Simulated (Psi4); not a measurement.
**AlH2O (SMILES [O][AlH2]): UB3LYP/6-31G(d) (spherical functions)**

What is the vertical doublet–quartet gap of AlH2O at UB3LYP/6-31G* (spherical functions)? 

The calculation is run with Psi4 1.11.

1 further run of the same task is left out (set aside as unsound or not needed).

## (1) The molecule

The species is AlH2O (4 atoms), meant as a doublet with charge 0. As SMILES, `[O][AlH2]`. The coordinates come from a PBE0-D4/def2-TZVP relaxation.

Bond lengths: O1–Al2 1.727 Å, Al2–H3 1.578 Å, Al2–H4 1.578 Å. Angles: O1–Al2–H3 115.8°, O1–Al2–H4 115.8°, H3–Al2–H4 128.3°.

## (2) Energy and gradient at UB3LYP/6-31G(d) (spherical functions)

File job.py:

```python
import psi4

psi4.set_memory(1600000000)
psi4.set_num_threads(1)
psi4.core.set_output_file('run.log', False)

geom = psi4.geometry("""
0 2
O
Al 1 1.727343
H 2 1.578466 1 115.84472
H 2 1.578395 3 128.30893 1 -179.98752
symmetry c1
no_reorient
no_com
""")

options = {'basis': '6-31G*', 'reference': 'uks', 'puream': True, 'e_convergence': 1e-09, 'd_convergence': 1e-08, 'scf_type': 'pk', 'dft_radial_points': 99, 'dft_spherical_points': 590, 'maxiter': 200}
psi4.set_options(options)

e, wfn = psi4.gradient('b3lyp', return_wfn=True)
psi4.oeprop(wfn, 'LOWDIN_CHARGES', 'DIPOLE', 'QUADRUPOLE', title='B3LYP')
print('gradient / Eh bohr^-1')
print(e.np.round(6))
print(f'energy = {wfn.energy():.10f} Eh')
```

Launch:

```
$ python job.py
```

run.log:

```text
[...]
  Running in c1 symmetry.
[...]
  Nuclear repulsion =   43.785126945376966
[...]
  Multiplicity = 2
[...]
  Nalpha       = 12
  Nbeta        = 11
[...]
    Number of basis functions: 36
[...]
   @UKS iter   1:  -318.32275139822025   -2.35497e-01   2.51210e-02 ADIIS/DIIS
[...]
   @UKS iter  14:  -318.80100383123784   -2.27374e-13   1.15904e-09 DIIS
[...]
   @S^2 Observed:                7.544009303E-01
[...]
    Orbital Energies [Eh]
    ---------------------
    Alpha Occupied:
       1A    -56.049703     2A    -19.185909     3A     -4.150647
       4A     -2.707178     5A     -2.701405     6A     -2.699721
       7A     -0.954808     8A     -0.432178     9A     -0.402555
      10A     -0.353500    11A     -0.336808    12A     -0.322607
    Alpha Virtual:
      13A     -0.050271    14A      0.013842    15A      0.036058
      16A      0.099514    17A      0.117263    18A      0.187132
      19A      0.219898    20A      0.273616    21A      0.445146
      22A      0.500132    23A      0.561085    24A      0.570047
      25A      0.724360    26A      0.926331    27A      0.965983
[...]
  @UKS Final Energy:  -318.80100383123784
   => Energetics <=
    Nuclear Repulsion Energy =             43.7851269453769660
    One-Electron Energy =                -528.9844415098846184
    Two-Electron Energy =                 188.9637135736028029
    DFT Exchange-Correlation Energy =     -22.5654028403329932
    Empirical Dispersion Energy =           0.0000000000000000
    VV10 Nonlocal Energy =                  0.0000000000000000
    Total Energy =                       -318.8010038312377787
[...]
  -Total Gradient:
     Atom            X                  Y                   Z
    ------   -----------------  -----------------  -----------------
       1        0.000002312470    -0.000000157597     0.006907754907
       2       -0.000007841677     0.000017237039    -0.005466206210
       3        0.000002874300     0.001155147226    -0.000713967725
       4        0.000002651856    -0.001172225831    -0.000722095051
[...]
 Multipole Moments:
 ------------------------------------------------------------------------------------
     Multipole            Electronic (a.u.)      Nuclear  (a.u.)        Total (a.u.)
 ------------------------------------------------------------------------------------
 L = 1.  Multiply by 2.5417464519 to convert [e a0] to [Debye]
 Dipole X            :         -0.0003956            0.0002472           -0.0001484
 Dipole Y            :          0.0001278           -0.0000765            0.0000513
 Dipole Z            :         -1.1598014            1.8373113            0.6775099
 Magnitude           :                                                    0.6775099
 L = 2.  Multiply by 1.3450342976 to convert [e a0^2] to [Debye ang]
 Quadrupole XX       :        -12.1289869            0.0000003          -12.1289866
 Quadrupole XY       :         -0.0016639            0.0013685           -0.0002954
[...]
```

Standard output:

```text
gradient / Eh bohr^-1
[[ 2.000e-06 -0.000e+00  6.908e-03]
 [-8.000e-06  1.700e-05 -5.466e-03]
 [ 3.000e-06  1.155e-03 -7.140e-04]
 [ 3.000e-06 -1.172e-03 -7.220e-04]]
energy = -318.8010038312 Eh
```

It took 9 s on 1 thread of AMD EPYC 9R45 (Zen 5), shared host; peak memory 0.44 GiB.

## (3) The quartet, same level

File input.json:

```json
{
 "schema_name": "qcschema_input",
 "schema_version": 1,
 "molecule": {
  "schema_name": "qcschema_molecule",
  "schema_version": 2,
  "symbols": ["O", "Al", "H", "H"],
  "geometry": [0.11829686, -1.61817248, 2.64826219, 0.02135391, 0.05650281, -0.15193398, -2.17242915, -0.68181319, -2.03334531, 2.13746922, 2.1293434, -0.50134434],
  "molecular_charge": 0,
  "molecular_multiplicity": 4,
  "fix_symmetry": "c1",
  "fix_com": true,
  "fix_orientation": true
 },
 "driver": "gradient",
 "model": {
  "method": "b3lyp",
  "basis": "6-31G*"
 },
 "keywords": {
  "reference": "uks",
  "puream": true,
  "e_convergence": 1e-09,
  "d_convergence": 1e-08,
  "scf_type": "pk",
  "dft_radial_points": 99,
  "dft_spherical_points": 590,
  "maxiter": 200,
  "scf_properties": ["WIBERG_LOWDIN_INDICES", "LOWDIN_CHARGES", "QUADRUPOLE"]
 }
}
```

Launch:

```
$ psi4 --qcschema input.json -n 1 --memory 1600MB
```

stdout (excerpt; [...] marks lines left out):

```text
[...]
  Running in c1 symmetry.
[...]
  Nuclear repulsion =   43.785131009118416
[...]
  Multiplicity = 4
[...]
  Nalpha       = 13
  Nbeta        = 10
[...]
    Number of basis functions: 36
[...]
   @UKS iter   1:  -318.17904415478313   -9.17894e-02   2.27903e-02 DIIS/ADIIS
[...]
   @UKS iter  16:  -318.60645010540304   -3.41061e-13   9.74656e-09 DIIS
[...]
   @S^2 Observed:                3.760381015E+00
[...]
  @UKS Final Energy:  -318.60645010540304
   => Energetics <=
    Nuclear Repulsion Energy =             43.7851310091184160
    One-Electron Energy =                -528.0432950883089234
    Two-Electron Energy =                 188.1364513913582073
    DFT Exchange-Correlation Energy =     -22.4847374175707380
    Empirical Dispersion Energy =           0.0000000000000000
    VV10 Nonlocal Energy =                  0.0000000000000000
    Total Energy =                       -318.6064501054030416
[...]
 Multipole Moments:
 ------------------------------------------------------------------------------------
     Multipole            Electronic (a.u.)      Nuclear  (a.u.)        Total (a.u.)
 ------------------------------------------------------------------------------------
 L = 1.  Multiply by 2.5417464519 to convert [e a0] to [Debye]
 Dipole X            :         -1.1936939            1.1890158           -0.0046781
 Dipole Y            :         10.8396318          -10.7633131            0.0763187
 Dipole Z            :        -16.8033598           16.6762661           -0.1270937
 Magnitude           :                                                    0.1483214
 L = 2.  Multiply by 1.3450342976 to convert [e a0^2] to [Debye ang]
 Quadrupole XX       :        -24.7875951            9.4061041          -15.3814910
 Quadrupole XY       :         -3.2925130            4.5168843            1.2243713
[...]
  -Total Gradient:
     Atom            X                  Y                   Z
    ------   -----------------  -----------------  -----------------
       1       -0.001675936066     0.029036344433    -0.048560815509
       2        0.001412172766    -0.024482389682     0.040991417877
       3        0.007658443366     0.002635901131     0.006454312940
       4       -0.007394848894    -0.007186899184     0.001110138098
[...]
```

The result, in JSON:

```text
{
 "driver": "gradient",
 "model": {
  "method": "b3lyp",
  "basis": "6-31G*"
 },
 "success": true,
 "return_result": [-0.0016759360655657822, 0.02903634443326107, -0.04856081550882527, 0.001412172765639165, -0.024482389681793015, 0.04099141787723606, 0.007658443366444834, 0.002635901130583044, 0.006454312939617686, -0.007394848894290762, -0.007186899183632703, 0.0011101380976323797],
 "properties": {
  "calcinfo_nbasis": 36,
  "calcinfo_nmo": 36,
  "calcinfo_nalpha": 13,
  "calcinfo_nbeta": 10,
  "calcinfo_natom": 4,
  "nuclear_repulsion_energy": 43.785131009118416,
  "return_energy": -318.60645010540304,
  "return_gradient": [-0.0016759360655657822, 0.02903634443326107, -0.04856081550882527, 0.001412172765639165, -0.024482389681793015, 0.04099141787723606, 0.007658443366444834, 0.002635901130583044, 0.006454312939617686, -0.007394848894290762, -0.007186899183632703, 0.0011101380976323797],
  "scf_one_electron_energy": -528.0432950883089,
  "scf_two_electron_energy": 188.1364513913582,
  "scf_xc_energy": -22.484737417570738,
  "scf_dipole_moment": [-0.004678131897438043, 0.07631868580911494, -0.12709368104200536],
  "scf_total_energy": -318.60645010540304,
  "scf_total_gradient": [-0.0016759360655657822, 0.02903634443326107, -0.04856081550882527, 0.001412172765639165, -0.024482389681793015, 0.04099141787723606, 0.007658443366444834, 0.002635901130583044, 0.006454312939617686, -0.007394848894290762, -0.007186899183632703, 0.0011101380976323797],
  "scf_iterations": 16
 }
}
```

Run time: 10 s. Hardware: 1 thread of AMD EPYC 9R45 (Zen 5), shared host; peak memory 0.44 GiB.

## (4) Summary of results

At UB3LYP/6-31G* (spherical functions):

```
                                        quantity          value
                           doublet: total energy  -318.80100 Eh
                          doublet: dipole moment         1.72 D
     doublet: HOMO energy (highest over α and β)       -8.46 eV
      doublet: LUMO energy (lowest over α and β)       -4.51 eV
                                   doublet: ⟨S²⟩          0.754
               doublet: largest force on an atom     0.355 eV/Å
                           quartet: total energy  -318.60645 Eh
                          quartet: dipole moment         0.38 D
     quartet: HOMO energy (highest over α and β)       -3.50 eV
                                   quartet: ⟨S²⟩          3.760
               quartet: largest force on an atom     2.911 eV/Å
vertical energy of the quartet above the doublet       5.294 eV
```

In words: At this shape the quartet lies 5.29 eV (122 kcal/mol) above the doublet. The largest force (doublet) is 0.36 eV/Å: the shape isn't a stationary point for this species at this level.
